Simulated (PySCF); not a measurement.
Ionisation energies (eV) were calculated with PySCF 2.14 by LDA, PBE, MP2 (valence), in another order, as differences of total energies without spin-orbit coupling. The measured values are between term centres (NIST).

| species | measured | A | B | C |
| --- | --- | --- | --- | --- |
| Al (cc-pVDZ-DK, spin-free X2C) | 5.977 | 5.725 | 6.067 | 6.019 |
| Cl⁺ (cc-pV(D+d)Z, non-relativistic) | 23.771 | 23.013 | 23.841 | 23.977 |
| Tc (cc-pVDZ-PP with ECP28MDF, ECP) | 7.119 | 6.562 | 6.945 | 7.378 |
| Te (cc-pVDZ-PP with ECP28MDF, ECP) | 8.749 | 8.058 | 8.665 | 8.946 |
| Sm (cc-pVDZ-X2C, spin-free X2C) | 5.626 | 5.484 | 5.618 | 5.824 |
| Eu (cc-pVDZ-X2C, spin-free X2C) | 5.670 | 5.531 | 5.666 | 5.874 |
| Yb⁺ (cc-pVDZ-X2C, spin-free X2C) | 12.179 | 12.053 | 12.408 | 12.628 |
| Am (cc-pVDZ-X2C, spin-free X2C) | 5.974 | 5.795 | 5.826 | 6.112 |

Problem. Which column is which method?

Solution. A is MP2 (valence) (mean error -0.36 eV); B is PBE (mean error 0.00 eV); C is LDA (mean error 0.21 eV). Valence MP2 in a finite basis recovers only part of the missing correlation, so it stays below experiment on average. PBE, with gradient corrections, lies close to experiment on average, with errors of both signs. LDA overbinds the outer electron and comes out highest.
